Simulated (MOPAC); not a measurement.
**C6H10 (SMILES CC1C=CCC1) at PM7**

Aim: the vertical ionisation energy of C6H10 at PM7, from 2 runs. 

Program for the calculation: MOPAC 23.2.5.

2 further runs of the same task are left out: 2 set aside as unsound or not needed.

**1. The molecule**

The species is C6H10 (16 atoms), meant as a singlet with charge 0. SMILES: `CC1C=CCC1`. Geometry: optimised at PM7. This is one conformer, not always the lowest.

Bond lengths: C1–C2 1.527 Å, C2–C3 1.509 Å, C3–C4 1.338 Å, C4–C5 1.503 Å, C2–C6 1.558 Å, C5–C6 1.550 Å, C1–H7 1.096 Å, C1–H8 1.097 Å, C1–H9 1.095 Å, C2–H10 1.114 Å, C3–H11 1.073 Å, C4–H12 1.074 Å, C5–H13 1.103 Å, C5–H14 1.103 Å, C6–H15 1.099 Å, C6–H16 1.100 Å. Some angles: C1–C2–C3 111.3°, C1–C2–C6 112.3°, C3–C2–C6 104.3°, C2–C3–C4 112.4°, C3–C4–C5 112.3°, C4–C5–C6 104.8°, C2–C6–C5 106.1°, C1–C2–H10 109.4°, C3–C2–H10 109.7°, C6–C2–H10 109.7°.

**2. The harmonic vibrations at PM7**

mol.mop

```
PM7 FORCE THERMO AUX(PRECISION=9) THREADS=1
frequencies of C6H10

C     -0.490037 1    -0.394428 1     1.848472 1
C      0.374533 1     0.184226 1     0.730153 1
C      0.975938 1    -0.908905 1    -0.119082 1
C      0.669150 1    -0.774288 1    -1.414095 1
C     -0.199184 1     0.424983 1    -1.673731 1
C     -0.453297 1     1.040218 1    -0.273835 1
H      0.107737 1    -0.996370 1     2.542073 1
H     -1.277741 1    -1.043579 1     1.447578 1
H     -0.974761 1     0.397957 1     2.428687 1
H      1.186681 1     0.805202 1     1.173558 1
H      1.572796 1    -1.674610 1     0.338970 1
H      0.969130 1    -1.407043 1    -2.228615 1
H      0.300713 1     1.143469 1    -2.345632 1
H     -1.143333 1     0.140286 1    -2.167885 1
H     -0.144358 1     2.093904 1    -0.238842 1
H     -1.524300 1     1.018985 1    -0.025387 1
```

Started as:

```
$ mopac mol.mop
```

mol.out:

```text
MOPAC v23.2.5
PM7 CALCULATION RESULTS
[...]
           Empirical Formula: C6 H10  =    16 atoms
      MOLECULAR POINT GROUP   :   C1
[...]
 DIPOLE           X         Y         Z       TOTAL
 POINT-CHG.    -0.107    -0.370     0.104     0.399
 HYBRID        -0.057    -0.017     0.084     0.103
 SUM           -0.164    -0.387     0.188     0.461
          GRADIENT NORM =   0.00642
[...]
          ZERO POINT ENERGY      85.211 KCAL/MOL
[...]
 FREQUENCY            64.16         C  5 -- C  6         +18.1% (883.0%)      0.0%
[...]
 FREQUENCY           171.39         C  1 -- H  9         +31.7% (327.6%)      0.4%
[...]
 FREQUENCY          2754.10         C  6 -- H 15         +50.6% ( 70.1%)     96.8%
[...]
 FREQUENCY          2777.81         C  4 -- H 12         +56.6% ( 76.2%)     99.9%
[...]
 FREQUENCY          2782.28         C  1 -- H  8         +32.6% ( 54.9%)     95.7%
[...]
 FREQUENCY          2790.36         C  3 -- H 11         +54.3% ( 74.8%)    100.0%
[...]
   TEMP. (K)   PARTITION FUNCTION   H.O.F.    ENTHALPY  HEAT CAPACITY ENTROPY
                                   KCAL/MOL   CAL/MOLE    CAL/K/MOL  CAL/K/MOL
 298.00  VIB.     0.1558D+02                  2082.9453    16.5215    12.4470
         ROT.     0.1216D+06                   888.2803     2.9808    26.2484
         INT.     0.1895D+07                  2971.2256    19.5023    38.6954
         TRA.     0.7198D+27                  1480.4672     4.9680    39.1295
         TOT.                       -0.537    4451.6928    24.4704    77.8249
 200.00  VIB.     0.5213D+01                   846.2335     9.1350     7.5123
         ROT.     0.6687D+05                   596.1613     2.9808    25.0597
[...]
           FORCE CONSTANT IN CARTESIAN COORDINATES (Millidynes/A)
    ATOM   CHEMICAL       X               Y               Z
   NUMBER   SYMBOL  FORCE CONSTANT  FORCE CONSTANT  FORCE CONSTANT
      1       C        6.814781        6.409894        6.417251
      2       C        7.551844        7.186676        6.753637
      3       C        7.021555        7.254936       10.358714
      4       C        7.216139        7.798521        9.772185
      5       C        6.577125        6.664778        7.275714
      6       C        6.426521        7.152075        6.261841
      7       H        1.270268        1.179915        2.985554
      8       H        1.277708        1.499619        2.672859
      9       H        1.272857        3.587675        0.580364
     10       H        1.204528        1.627227        2.941695
[...]
 * JOB ENDED NORMALLY *
[...]
```

Wall time 0.42 s (1 thread of Arm Neoverse N1, shared host).

**3. The doublet cation: a single-point energy at PM7**

c6h10.mop

```
pm7 1scf doublet charge=1 uhf disp aux(precision=6) t=10m threads=1
C6H10, PM7

C -0.490037 1 -0.394428 1 1.848472 1
C 0.374533 1 0.184226 1 0.730153 1
C 0.975938 1 -0.908905 1 -0.119082 1
C 0.669150 1 -0.774288 1 -1.414095 1
C -0.199184 1 0.424983 1 -1.673731 1
C -0.453297 1 1.040218 1 -0.273835 1
H 0.107737 1 -0.996370 1 2.542073 1
H -1.277741 1 -1.043579 1 1.447578 1
H -0.974761 1 0.397957 1 2.428687 1
H 1.186681 1 0.805202 1 1.173558 1
H 1.572796 1 -1.674610 1 0.338970 1
H 0.969130 1 -1.407043 1 -2.228615 1
H 0.300713 1 1.143469 1 -2.345632 1
H -1.143333 1 0.140286 1 -2.167885 1
H -0.144358 1 2.093904 1 -0.238842 1
H -1.524300 1 1.018985 1 -0.025387 1
```

Started as:

```
$ mopac c6h10.mop
```

c6h10.out (excerpt; [...] marks lines left out):

```text
MOPAC v23.2.5
PM7 CALCULATION RESULTS
[...]
           Empirical Formula: C6 H10  =    16 atoms
      MOLECULAR POINT GROUP   :   C1
[...]
     SCF FIELD WAS ACHIEVED
[...]
                              SUM =        210.05779 KCAL/MOL = FINAL HEAT OF FORMATION
          TOTAL ENERGY            =       -862.75436 EV
          ELECTRONIC ENERGY       =      -3917.69438 EV
          CORE-CORE REPULSION     =       3054.94002 EV
          COSMO AREA              =        131.92 SQUARE ANGSTROMS
          COSMO VOLUME            =        123.53 CUBIC ANGSTROMS
          IONIZATION POTENTIAL    =         15.949633 EV
          ALPHA SOMO LUMO (EV)    =        -15.950 -6.000
          BETA  SOMO LUMO (EV)    =        -16.719 -8.709
          NO. OF ALPHA ELECTRONS  =         17
          NO. OF BETA  ELECTRONS  =         16
          MOLECULAR WEIGHT        =         82.1450         POINT GROUP:  C1
[...]
                             CARTESIAN COORDINATES
   1    C       -0.490037000    -0.394428000     1.848472000
[...]
              NET ATOMIC CHARGES AND DIPOLE CONTRIBUTIONS
  ATOM NO.   TYPE          CHARGE      No. of ELECS.   s-Pop       p-Pop
    1          C          -0.428609        4.4286     1.05590     3.37271
    2          C          -0.136646        4.1366     1.07803     3.05862
    3          C           0.089164        3.9108     1.15990     2.75094
    4          C           0.098646        3.9014     1.15256     2.74879
    5          C          -0.310160        4.3102     1.07716     3.23300
    6          C          -0.280325        4.2803     1.07428     3.20605
    7          H           0.176454        0.8235     0.82355
    8          H           0.168331        0.8317     0.83167
    9          H           0.190411        0.8096     0.80959
   10          H           0.215973        0.7840     0.78403
   11          H           0.197309        0.8027     0.80269
   12          H           0.197761        0.8022     0.80224
[...]
 DIPOLE           X         Y         Z       TOTAL
 POINT-CHG.     1.244    -1.097    -1.738     2.403
 HYBRID         0.205    -0.198    -0.255     0.382
 SUM            1.449    -1.295    -1.993     2.784
[...]
                    (S**2)  =    0.752048
[...]
 * JOB ENDED NORMALLY *
[...]
```

Wall time 0.04 s (1 thread of Arm Neoverse N1, shared host).

**4. Summary of results**

At PM7:

| quantity | value |
| --- | --- |
| run 2, PM7: heat of formation | -0.5 kcal/mol |
| run 2, PM7: lowest harmonic wavenumber | 64 cm⁻¹ |
| run 2, PM7: highest harmonic wavenumber | 2790 cm⁻¹ |
| run 2, PM7: zero-point energy | 356.5 kJ/mol |
| doublet cation: total energy | -31.70564 Eh |
| doublet cation: HOMO energy (over α and β) | -15.95 eV |
| doublet cation: LUMO energy (over α and β) | -8.71 eV |
| doublet cation: dispersion energy | -3.71 kJ/mol |
| doublet cation: heat of formation | 210.1 kcal/mol |
| doublet cation: ⟨S²⟩ | 0.752 |
| vertical ionisation energy (to the doublet cation) | 9.132 eV |

**Reading.** Removing an electron at fixed nuclei costs 9.13 eV (211 kcal/mol). All 42 modes (run 2, PM7) are real, so the shape is a minimum at this level.
